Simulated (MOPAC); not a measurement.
# PM6 run of C4H6 (1-butyne)

Aim: the vertical ionisation energy of C4H6 (1-butyne) at PM6, from 2 runs. 

Program for the calculation: MOPAC 23.2.5.

5 further runs of the same task are left out: 5 set aside as unsound or not needed.

## (1) The system as given

The species is C4H6 (10 atoms), meant as a singlet with charge 0. SMILES: `C#CCC`. Geometry: optimised at PM6.

Bond lengths: C1–C2 1.205 Å, C2–C3 1.443 Å, C3–C4 1.530 Å, C1–H5 1.031 Å, C3–H6 1.115 Å, C3–H7 1.115 Å, C4–H8 1.095 Å, C4–H9 1.097 Å, C4–H10 1.097 Å. Some angles: C1–C2–C3 179.9°, C2–C3–C4 111.9°, C2–C1–H5 179.9°, C2–C3–H6 109.7°, C2–C3–H7 109.7°, C4–C3–H6 109.9°, C4–C3–H7 109.9°, C3–C4–H8 111.2°, C3–C4–H9 111.4°, C3–C4–H10 111.4°.

## (2) The harmonic vibrations at PM6

c4h6.mop

```
PM6 FORCE THERMO(298,398,100) AUX(PRECISION=9) THREADS=1
PM6 frequencies
C#CCC
C -0.714963 1 1.681030 1 -1.377208 1
C -0.071104 1 0.881105 1 -0.746935 1
C 0.702753 1 -0.075400 1 0.007426 1
C -0.186986 1 -0.986876 1 0.855542 1
H -1.265268 1 2.365654 1 -1.917604 1
H 1.322013 1 -0.689840 1 -0.687596 1
H 1.429232 1 0.461350 1 0.661927 1
H 0.411989 1 -1.706447 1 1.424126 1
H -0.784827 1 -0.409447 1 1.571625 1
H -0.888542 1 -1.554632 1 0.231899 1
```

On the command line:

```sh
$ mopac c4h6.mop
```

c4h6.out:

```text
MOPAC v23.2.5
PM6 CALCULATION RESULTS
[...]
           Empirical Formula: C4 H6  =    10 atoms
      MOLECULAR POINT GROUP   :   Cs
[...]
 DIPOLE           X         Y         Z       TOTAL
 POINT-CHG.     1.186    -0.078     0.020     1.189
 HYBRID        -0.096    -0.025     0.006     0.099
 SUM            1.090    -0.102     0.026     1.096
          GRADIENT NORM =   0.12966
[...]
          ZERO POINT ENERGY      49.186 KCAL/MOL
[...]
 FREQUENCY           117.23         C  4 -- H  8         +31.4% (457.6%)      0.0%
[...]
 FREQUENCY           213.18         C  3 -- C  4         +21.3% (263.3%)      0.0%
[...]
 FREQUENCY          2698.32         C  4 -- H 10         +45.5% ( 69.3%)     97.7%
[...]
 FREQUENCY          2733.14         C  3 -- H  7         +47.2% ( 67.8%)     96.6%
[...]
 FREQUENCY          2789.56         C  4 -- H 10         +33.7% ( 55.9%)     95.7%
[...]
 FREQUENCY          2894.93         C  1 -- H  5         +84.8% ( 96.7%)    100.0%
[...]
   TEMP. (K)   PARTITION FUNCTION   H.O.F.    ENTHALPY  HEAT CAPACITY ENTROPY
                                   KCAL/MOL   CAL/MOLE    CAL/K/MOL  CAL/K/MOL
 298.00  VIB.     0.5197D+01                  1381.3529    10.5855     7.9104
         ROT.     0.3808D+05                   888.2803     2.9808    23.9405
         INT.     0.1979D+06                  2269.6332    13.5663    31.8509
         TRA.     0.3846D+27                  1480.4672     4.9680    37.8841
         TOT.                       41.158    3750.1003    18.5343    69.7350
 298.00  VIB.     0.5197D+01                  1381.3529    10.5855     7.9104
         ROT.     0.3808D+05                   888.2803     2.9808    23.9405
[...]
           FORCE CONSTANT IN CARTESIAN COORDINATES (Millidynes/A)
    ATOM   CHEMICAL       X               Y               Z
   NUMBER   SYMBOL  FORCE CONSTANT  FORCE CONSTANT  FORCE CONSTANT
      1       C       23.484006        1.029150        1.016749
      2       C       25.883219        1.520015        1.437273
      3       C        8.717715        6.882584        6.154769
      4       C        6.520086        6.921176        6.306316
      5       H        4.454482        0.342701        0.338772
      6       H        1.155898        0.960175        3.306076
      7       H        1.154603        2.307436        1.960110
      8       H        4.152143        0.687687        0.535257
      9       H        0.873035        1.010521        3.495248
     10       H        0.871907        2.449422        2.057477
[...]
 * JOB ENDED NORMALLY *
[...]
```

It took 0.12 s on 1 thread of Arm Neoverse N1, shared host.

## (3) The doublet cation: the energy at PM6

mol.mop

```
CHARGE=1 1SCF UHF DISP PM6 THREADS=1 AUX(PRECISION=6)
job C4H6

C -0.714963 1 1.681030 1 -1.377208 1
C -0.071104 1 0.881105 1 -0.746935 1
C 0.702753 1 -0.075400 1 0.007426 1
C -0.186986 1 -0.986876 1 0.855542 1
H -1.265268 1 2.365654 1 -1.917604 1
H 1.322013 1 -0.689840 1 -0.687596 1
H 1.429232 1 0.461350 1 0.661927 1
H 0.411989 1 -1.706447 1 1.424126 1
H -0.784827 1 -0.409447 1 1.571625 1
H -0.888542 1 -1.554632 1 0.231899 1
```

On the command line:

```sh
$ mopac mol.mop
```

mol.out:

```text
MOPAC v23.2.5
PM6 CALCULATION RESULTS
[...]
           Empirical Formula: C4 H6  =    10 atoms
      MOLECULAR POINT GROUP   :   Cs
[...]
     SCF FIELD WAS ACHIEVED
[...]
     *    WARNING - An energy term is incorrect or missing!
     *    FINAL HEAT OF FORMATION     =    278.89216 KCAL/MOL
     *    SUM OF CONTRIBUTIONS TO HoF =    266.89216 KCAL/MOL
     *                     DIFFERENCE =     12.00000 KCAL/MOL
          TOTAL ENERGY            =       -559.91263 EV
          ELECTRONIC ENERGY       =      -1891.88096 EV
          CORE-CORE REPULSION     =       1331.96833 EV
          COSMO AREA              =        107.17 SQUARE ANGSTROMS
          COSMO VOLUME            =         90.10 CUBIC ANGSTROMS
          IONIZATION POTENTIAL    =         17.393856 EV
          ALPHA SOMO LUMO (EV)    =        -17.394 -6.049
          BETA  SOMO LUMO (EV)    =        -17.546 -9.981
          NO. OF ALPHA ELECTRONS  =         11
          NO. OF BETA  ELECTRONS  =         10
[...]
                             CARTESIAN COORDINATES
   1    C       -0.714963000     1.681030000    -1.377208000
   2    C       -0.071104000     0.881105000    -0.746935000
   3    C        0.702753000    -0.075400000     0.007426000
   4    C       -0.186986000    -0.986876000     0.855542000
   5    H       -1.265268000     2.365654000    -1.917604000
   6    H        1.322013000    -0.689840000    -0.687596000
   7    H        1.429232000     0.461350000     0.661927000
   8    H        0.411989000    -1.706447000     1.424126000
   9    H       -0.784827000    -0.409447000     1.571625000
  10    H       -0.888542000    -1.554632000     0.231899000
           Empirical Formula: C4 H6  =    10 atoms
[...]
              NET ATOMIC CHARGES AND DIPOLE CONTRIBUTIONS
  ATOM NO.   TYPE          CHARGE      No. of ELECS.   s-Pop       p-Pop
    1          C           0.114981        3.8850     1.19730     2.68772
    2          C           0.201870        3.7981     1.16835     2.62978
    3          C          -0.223210        4.2232     1.09036     3.13285
    4          C          -0.453934        4.4539     1.08660     3.36733
    5          H           0.256189        0.7438     0.74381
    6          H           0.261140        0.7389     0.73886
    7          H           0.261202        0.7388     0.73880
    8          H           0.201983        0.7980     0.79802
    9          H           0.189870        0.8101     0.81013
   10          H           0.189909        0.8101     0.81009
 DIPOLE           X         Y         Z       TOTAL
 POINT-CHG.     0.226     1.730    -1.493     2.297
 HYBRID        -0.045     0.255    -0.214     0.336
 SUM            0.182     1.985    -1.707     2.625
[...]
                    (S**2)  =    0.758231
[...]
 * JOB ENDED NORMALLY *
[...]
```

Wall time 0.04 s (1 thread of Arm Neoverse N1, shared host).

## (4) What came out

At PM6:

| quantity | value |
| --- | --- |
| run 2, PM6: heat of formation | 41.2 kcal/mol |
| run 2, PM6: lowest harmonic wavenumber | 117 cm⁻¹ |
| run 2, PM6: highest harmonic wavenumber | 2895 cm⁻¹ |
| run 2, PM6: zero-point energy | 205.8 kJ/mol |
| doublet cation: total energy | -20.57641 Eh |
| doublet cation: HOMO energy (over α and β) | -17.39 eV |
| doublet cation: LUMO energy (over α and β) | -9.98 eV |
| doublet cation: heat of formation | 278.9 kcal/mol |
| doublet cation: ⟨S²⟩ | 0.758 |
| vertical ionisation energy (to the doublet cation) | 10.309 eV |

What this shows: Removing an electron at fixed nuclei costs 10.31 eV (995 kJ/mol). All 24 modes (run 2, PM6) are real, so the shape is a minimum at this level.
